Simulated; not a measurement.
Basis-set extrapolation for C3H4O2, SMILES `O=C1CCO1` (PBE0-D4/def2-TZVP geometry, frozen core, the Gaussian-basis code of the program). Multiplicity 1, RHF reference.

|  | def2-TZVPP | def2-QZVPP |
| --- | --- | --- |
| HF | -265.750200 | -265.762028 |
| MP2 correlation | -0.944455 | -1.012326 |
| CCSD(T) correlation | -1.004037 | not run |

Energies in hartree. Use E(X) = E(∞) + A·exp(−7.88·√X) for Hartree–Fock and E(X) = E(∞) + B·X^(−2.97) for correlation, with X = 3 and 4, and add CCSD(T) minus MP2 of the smaller set to the MP2 limit.

Q: What is the CCSD(T) energy at the basis-set limit?

A: HF limit: -265.762028 + (-0.011828) × 0.13774 = -265.76366. MP2 limit: -1.012326 + (-0.067871) × 0.74074 = -1.06260. Higher-order term: -1.004037 − (-0.944455) = -0.05958. Total: -266.88584 hartree, 3.58 eV below CCSD(T)/def2-TZVPP.

Wall times of runs on this molecule (9 atoms): PBE0-D4/def2-TZVPP single point, 1.6 s; PBE0-D4/def2-TZVP vibrational analysis, 71 s. They ran on 4 threads of Arm Neoverse V1. The hosts were shared, and the program was a development build.
